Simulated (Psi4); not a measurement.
# F2O+ (SMILES F[O+]F): UB3LYP/6-31G(d) (Cartesian functions)

Aim: a single-point energy of F2O+. Input form: a Python script.

The results are computed with Psi4 1.11.

## 1. The molecule

The species is F2O+ (3 atoms), typed as a doublet with charge +1. As SMILES, `F[O+]F`. Geometry: relaxed at GFN2-xTB.

Bond lengths: F1–O2 1.287 Å, O2–F3 1.287 Å. Angles: F1–O2–F3 110.7°.

## 2. The energy at UB3LYP/6-31G(d) (Cartesian functions)

The input, f2o.py:

```python
import psi4

psi4.set_memory('1600 MB')
psi4.set_num_threads(1)
psi4.set_output_file('f2o.out', False)

molecule = psi4.geometry("""
1 2
F      1.75427056    -0.56572731     0.90506543
O      0.00113384     0.91636599     0.10096807
F     -1.75540439    -0.35061979    -1.00605239
units bohr
symmetry c1
no_reorient
no_com
""")

options = {'reference': 'uks', 'puream': False, 'e_convergence': 1e-09, 'd_convergence': 1e-08, 'scf_type': 'pk', 'dft_radial_points': 99, 'dft_spherical_points': 590, 'maxiter': 200}
psi4.set_options(options)

result, w = psi4.energy('b3lyp/6-31G*', return_wfn=True)
psi4.oeprop(w, 'MULLIKEN_CHARGES', 'LOWDIN_CHARGES', 'MAYER_INDICES')
print('E =', round(result, 9))
for k, v in sorted(psi4.core.scalar_variables().items()):
    print(f'{k:45s} {v:18.10f}')
```

Launch:

```
$ python f2o.py
```

f2o.out:

```text
Psi4 1.11 release

   => Loading Basis Set <=

    Name: 6-31G*
    Role: ORBITAL
    Keyword: BASIS

         ---------------------------------------------------------
                                   SCF
                              UKS Reference
                        1 Threads,   1525 MiB Core
         ---------------------------------------------------------

  ==> Geometry <==

    Molecular point group: c1
    Full point group: C1

    Geometry (in Bohr), charge = 1, multiplicity = 2:

       Center              X                  Y                   Z               Mass
    ------------   -----------------  -----------------  -----------------  -----------------
         F            1.754270560000    -0.565727310000     0.905065430000    18.998403162730
         O            0.001133840000     0.916365990000     0.100968070000    15.994914619570
         F           -1.755404390000    -0.350619790000    -1.006052390000    18.998403162730

  Running in c1 symmetry.

  Rotational constants: A =      2.77831  B =      0.39568  C =      0.34635 [cm^-1]
  Rotational constants: A =  83291.66249  B =  11862.09162  C =  10383.33527 [MHz]
  Nuclear repulsion =   79.441141833396102

  Charge       = 1
  Multiplicity = 2
  Electrons    = 25
  Nalpha       = 13
  Nbeta        = 12

  ==> Algorithm <==

  SCF Algorithm Type is PK.
  DIIS enabled.
  MOM disabled.
  Fractional occupation disabled.
  Guess Type is SAD.
  Energy threshold   = 1.00e-09
  Density threshold  = 1.00e-08
  Integral threshold = 1.00e-12

  ==> Primary Basis <==

  Basis Set: 6-31G*
    Blend: 6-31G*
    Number of shells: 18
    Number of basis functions: 45
    Number of Cartesian functions: 45
    Spherical Harmonics?: false
    Max angular momentum: 2

  ==> DFT Potential <==

   => LibXC <=

    Version 7.1.2

   => Composite Functional: B3LYP <=

    B3LYP Hyb-GGA Exchange-Correlation Functional

    Deriv               =              1
    GGA                 =           TRUE
    Meta                =          FALSE

    Exchange Hybrid     =           TRUE
    MP2 Hybrid          =          FALSE

   => Exchange Functionals <=

    0.0800   Slater exchange
    0.7200         Becke 88

   => Exact (HF) Exchange <=

    0.2000               HF

   => Correlation Functionals <=

    0.1900   Vosko, Wilk & Nusair (VWN5_RPA)
    0.8100   Lee, Yang & Parr

   => LibXC Density Thresholds  <==

    XC_HYB_GGA_XC_B3LYP:  1.00E-15

   => Molecular Quadrature <=

    Radial Scheme          =       TREUTLER
    Pruning Scheme         =           NONE
    Nuclear Scheme         =       TREUTLER

    Blocking Scheme        =         OCTREE
    BS radius alpha        =              1
    Pruning alpha          =              1
    Radial Points          =             99
    Spherical Points       =            590
    Total Points           =         164330
    Total Blocks           =           1281
    Max Points             =            256
    Max Functions          =             45
    Weights Tolerance      =       1.00E-15

  ==> Integral Setup <==

  Using in-core PK algorithm.
   Calculation information:
      Number of atoms:                   3
      Number of AO shells:              18
      Number of primitives:             45
      Number of atomic orbitals:        45
      Number of basis functions:        45

      Integral cutoff                 1.00e-12
      Number of threads:                 1

  Performing in-core PK
  Using 1072260 doubles for integral storage.
  We computed 14468 shell quartets total.
  Whereas there are 14706 unique shell quartets.

  ==> DiskJK: Disk-Based J/K Matrices <==

    J tasked:                  Yes
    K tasked:                  Yes
    wK tasked:                  No
    Memory [MiB]:              941
    Schwarz Cutoff:          1E-12

  Cached 100.0% of DFT collocation blocks in 0.198 [GiB].

  Minimum eigenvalue in the overlap matrix is 4.4261212954E-03.
  Reciprocal condition number of the overlap matrix is 8.6520459482E-04.
    Using symmetric orthogonalization.

  ==> Pre-Iterations <==

  SCF Guess: Superposition of Atomic Densities via on-the-fly atomic UHF (no occupation information).

   -------------------------
    Irrep   Nso     Nmo
   -------------------------
     A         45      45
   -------------------------
    Total      45      45
   -------------------------

  ==> Iterations <==

                        Total Energy        Delta E     RMS |[F,P]|

   @UKS iter SAD:  -274.56267752063673   -2.74563e+02   0.00000e+00
   @UKS iter   1:  -274.08590805170138    4.76769e-01   1.10887e-02 ADIIS/DIIS
   @UKS iter   2:  -273.88504984128031    2.00858e-01   2.08686e-02 ADIIS/DIIS
   @UKS iter   3:  -274.16726432673386   -2.82214e-01   4.14778e-03 ADIIS/DIIS
   @UKS iter   4:  -274.17750531493607   -1.02410e-02   5.35971e-04 ADIIS/DIIS
   @UKS iter   5:  -274.17770304490529   -1.97730e-04   9.95580e-05 DIIS
   @UKS iter   6:  -274.17771391872952   -1.08738e-05   3.84294e-05 DIIS
   @UKS iter   7:  -274.17771550715793   -1.58843e-06   3.55743e-05 DIIS
   @UKS iter   8:  -274.17771648731610   -9.80158e-07   8.95785e-06 DIIS
   @UKS iter   9:  -274.17771665284153   -1.65525e-07   1.50506e-06 DIIS
   @UKS iter  10:  -274.17771666130591   -8.46438e-09   4.73727e-07 DIIS
   @UKS iter  11:  -274.17771666196228   -6.56371e-10   9.27856e-08 DIIS
   @UKS iter  12:  -274.17771666198161   -1.93268e-11   1.58563e-08 DIIS
   @UKS iter  13:  -274.17771666198189   -2.84217e-13   6.07960e-09 DIIS
  Energy and wave function converged.

  ==> Post-Iterations <==

   Electrons on quadrature grid:
      Nalpha   =   13.0000000466 ; deviation = 4.660e-08
      Nbeta    =   12.0000000236 ; deviation = 2.364e-08
      Ntotal   =   25.0000000702 ; deviation = 7.024e-08

   @Spin Contamination Metric:   2.630496657E-03
   @S^2 Expected:                7.500000000E-01
   @S^2 Observed:                7.526304967E-01
   @S   Expected:                5.000000000E-01
   @S   Observed:                5.000000000E-01

    Orbital Energies [Eh]
    ---------------------

    Alpha Occupied:

       1A    -25.223487     2A    -25.223466     3A    -19.873238
       4A     -1.858517     5A     -1.689998     6A     -1.343667
       7A     -1.069883     8A     -1.035955     9A     -1.014235
      10A     -0.885485    11A     -0.844527    12A     -0.833389
      13A     -0.766987

    Alpha Virtual:

      14A     -0.433740    15A     -0.368308    16A      0.350794
      17A      0.372390    18A      0.419410    19A      0.427623
      20A      0.697081    21A      0.728421    22A      0.780076
      23A      0.786196    24A      0.827906    25A      0.943817
      26A      1.038691    27A      1.046876    28A      1.080187
      29A      1.137068    30A      1.233584    31A      1.450141
      32A      1.455553    33A      1.465227    34A      1.521646
      35A      1.723334    36A      1.817531    37A      1.952395
      38A      2.084569    39A      2.155492    40A      2.396008
      41A      2.577010    42A      2.689185    43A      2.977085
      44A      3.606278    45A      3.618811

    Beta Occupied:

       1A    -25.215690     2A    -25.215669     3A    -19.853488
       4A     -1.833921     5A     -1.673060     6A     -1.305708
       7A     -1.056896     8A     -0.999950     9A     -0.957507
      10A     -0.837392    11A     -0.829288    12A     -0.820770

    Beta Virtual:

      13A     -0.597202    14A     -0.412054    15A     -0.350273
      16A      0.358463    17A      0.377270    18A      0.426854
      19A      0.479023    20A      0.700724    21A      0.733225
      22A      0.788923    23A      0.812315    24A      0.854847
      25A      0.947400    26A      1.045497    27A      1.065244
      28A      1.102515    29A      1.145124    30A      1.239264
      31A      1.463277    32A      1.466317    33A      1.470609
      34A      1.538215    35A      1.725238    36A      1.850323
      37A      1.960822    38A      2.109940    39A      2.183938
      40A      2.402845    41A      2.585363    42A      2.704321
      43A      2.996112    44A      3.619139    45A      3.626271

    Final Occupation by Irrep:
              A
    DOCC [    12 ]
    SOCC [     1 ]
    NA   [    13 ]
    NB   [    12 ]

  @UKS Final Energy:  -274.17771666198189

   => Energetics <=

    Nuclear Repulsion Energy =             79.4411418333961024
    One-Electron Energy =                -528.2300395892439155
    Two-Electron Energy =                 197.9518536689712676
    DFT Exchange-Correlation Energy =     -23.3406725751053727
    Empirical Dispersion Energy =           0.0000000000000000
    VV10 Nonlocal Energy =                  0.0000000000000000
    Total Energy =                       -274.1777166619818900

  UHF NO Occupations:
  HONO-2 :   11  A 1.9996527
  HONO-1 :   12  A 1.9994304
  HONO-0 :   13  A 1.0000000
  LUNO+0 :   14  A 0.0005696
  LUNO+1 :   15  A 0.0003473
  LUNO+2 :   16  A 0.0001768
  LUNO+3 :   17  A 0.0001297

Computation Completed

Properties will be evaluated at   0.000000,   0.000000,   0.000000 [a0]

Properties computed using the SCF density matrix

 Multipole Moments:

 ------------------------------------------------------------------------------------
     Multipole            Electronic (a.u.)      Nuclear  (a.u.)        Total (a.u.)
 ------------------------------------------------------------------------------------

 L = 1.  Multiply by 2.5417464519 to convert [e a0] to [Debye]
 Dipole X            :          0.0012107           -0.0011338            0.0000769
 Dipole Y            :          1.0245272           -0.9161960            0.1083312
 Dipole Z            :          0.1130367           -0.1011381            0.0118986
 Magnitude           :                                                    0.1089827

 ------------------------------------------------------------------------------------

	total time  =          7 seconds =       0.12 minutes

Properties will be evaluated at   0.000000,   0.000000,   0.000000 [a0]
OEProp: No title given, name of density matrix used for the following properties is 'SCF alpha density'
  Mulliken Charges: (a.u.)
   Center  Symbol    Alpha    Beta     Spin     Total
       1     F     4.50914  4.30869  0.20046  0.18217
       2     O     3.98172  3.38265  0.59907  0.63563
       3     F     4.50914  4.30866  0.20048  0.18220

   Total alpha = 13.00000, Total beta = 12.00000, Total charge =  1.00000

  Lowdin Charges: (a.u.)
   Center  Symbol    Alpha    Beta     Spin     Total
       1     F     4.48686  4.28095  0.20591  0.23219
       2     O     4.02610  3.43812  0.58799  0.53578
       3     F     4.48703  4.28094  0.20610  0.23203

  Total alpha = 13.00000, Total beta = 12.00000, Total charge =  1.00000

  Mayer Bond Indices:

  Total Bond Index:
  Irrep: 1 Size: 3 x 3

                 1                   2                   3

    1     0.00000000000000     1.20990810635596     0.17783556272877
    2     1.20990810635596     0.00000000000000     1.20995358437812
    3     0.17783556272877     1.20995358437812     0.00000000000000

  Alpha Contribution:
  Irrep: 1 Size: 3 x 3

                 1                   2                   3

    1     0.00000000000000     0.48532100625443     0.04642220010151
    2     0.48532100625443     0.00000000000000     0.48533292310146
    3     0.04642220010151     0.48533292310146     0.00000000000000

  Beta Contribution:
  Irrep: 1 Size: 3 x 3

                 1                   2                   3

    1     0.00000000000000     0.72458710010153     0.13141336262726
    2     0.72458710010153     0.00000000000000     0.72462066127665
    3     0.13141336262726     0.72462066127665     0.00000000000000

  Atomic Valences:

 #  #
 Irrep: 1
      1:    1.387743669084729
      2:    2.419861690734075
      3:    1.387789147106892
```

On the terminal:

```text
E = -274.177716662
CURRENT ENERGY                                   -274.1777166620
CURRENT REFERENCE ENERGY                         -274.1777166620
DD SOLVATION ENERGY                                 0.0000000000
DFT FUNCTIONAL TOTAL ENERGY                      -274.1777166620
DFT TOTAL ENERGY                                 -274.1777166620
DFT VV10 ENERGY                                     0.0000000000
DFT XC ENERGY                                     -23.3406725751
GRID ELECTRONS ALPHA                               13.0000000466
GRID ELECTRONS BETA                                12.0000000236
GRID ELECTRONS TOTAL                               25.0000000702
NUCLEAR REPULSION ENERGY                           79.4411418334
ONE-ELECTRON ENERGY                              -528.2300395892
PCM POLARIZATION ENERGY                             0.0000000000
PE ENERGY                                           0.0000000000
SCF ITERATION ENERGY                             -274.1777166620
SCF ITERATIONS                                     13.0000000000
SCF TOTAL ENERGY                                 -274.1777166620
TWO-ELECTRON ENERGY                               197.9518536690
XC GRID RADIAL POINTS                              99.0000000000
XC GRID SPHERICAL POINTS                          590.0000000000
XC GRID TOTAL POINTS                           164330.0000000000
```

Wall time 8.4 s (1 thread of AMD EPYC 7R43 (Zen 3), shared host); peak memory 0.41 GiB.

## 3. Summary of results

At UB3LYP/6-31G* (Cartesian functions):

| quantity | value |
| --- | --- |
| total energy | -274.17772 Eh |
| HOMO energy (highest over α and β) | -20.87 eV |
| LUMO energy (lowest over α and β) | -16.25 eV |
| ⟨S²⟩ | 0.753 |

Mulliken charges run from +0.18 on F1 to +0.64 on O2.
